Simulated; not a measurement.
# HgS (P3₁21, No. 152)

The numbers are results of PBE0 (PAW), not measurements.

Numerical settings: plane-wave cutoff 500 eV, 6×6×4 k mesh (along the axes of the cell as run), gaussian smearing 0.02 eV, scalar-relativistic PAW data made under PBE.

Cell (relaxed with PBEsol):

```yaml
crystal:
  lattice:
    - [2.06946, -3.58441, 0.00000]
    - [2.06946, 3.58441, 0.00000]
    - [0.00000, 0.00000, 9.40801]
  atoms:
    - { symbol: Hg, position: [0.71020, 0.00000, 0.33333] }
    - { symbol: Hg, position: [0.00000, 0.71020, 0.66667] }
    - { symbol: Hg, position: [0.28980, 0.28980, 0.00000] }
    - { symbol: S, position: [0.49972, 0.00000, 0.83333] }
    - { symbol: S, position: [0.00000, 0.49972, 0.16667] }
    - { symbol: S, position: [0.50028, 0.50028, 0.50000] }
```

- band gap = 2.78 eV (on the SCF k mesh)

Note: cell and atoms aren't relaxed at this level (largest force component 0.12 eV/Å, pressure 1.9 GPa).

Spin–orbit coupling is not included.

The computed numbers hold no vibrational or temperature effects.
